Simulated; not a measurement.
## Two structures, one formula

Two relaxed structures of CH2OS2, singlet (PBE0-D4/def2-TZVP; forces vanish, vibrations not checked).

A:

```xyz
6
angstrom
O 1.1901 -1.9392 0.2275
C 0.7549 -0.8343 0.1599
S -0.5777 -0.3936 -0.9479
S -0.7604 1.6023 -0.5675
H 1.1072 0.0365 0.7477
H -1.7141 1.5283 0.3802
```

B:

O1  (0.250, 1.976, 0.478)
C2  (0.852, -0.800, 0.118)
S3  (-0.261, -1.075, -0.888)
S4  (-1.013, 2.079, -0.544)
H5  (0.604, 1.054, 0.498)
H6  (-2.020, 1.791, 0.311)
(Å)

Computed with an electronic-structure code (basis: def2-TZVPP); correlated methods freeze the cores. B3LYP uses VWN-RPA correlation.

**Question.** Which structure is lower at CCSD(T), and by how much? (To be estimated.)

**Answer.** By the calculation: A, by 2.688 eV (electronic energy, against the other). By their contacts, A is CH₂OS₂ ([O][CH][S][SH]) and B is a complex of H₂SO ([OH][SH]) + CS.

All methods give the same order:

```
   method  E(B) − E(A) (eV)
   PBE-D4             3.043
r2SCAN-D4             3.074
  PBE0-D4             3.169
 B3LYP-D4             2.910
  wB97M-V             2.861
       HF             2.962
      MP2             2.777
     CCSD             2.763
  CCSD(T)             2.688
```

T1 diagnostic: at most 0.019.

Labels in which every atom is bracketed show which atoms are joined, not bond orders.

For scale, one of the runs: CCSD(T)/def2-TZVPP, 174 basis functions, launched by `dft run in.yaml --threads 2 --pin off --events-out ev --progress --plain --max-ram 4352MiB`. Hardware: 2 CPU threads of an Arm Neoverse V2, shared host. Wall time 42 s; peak host memory 1.5 GiB.
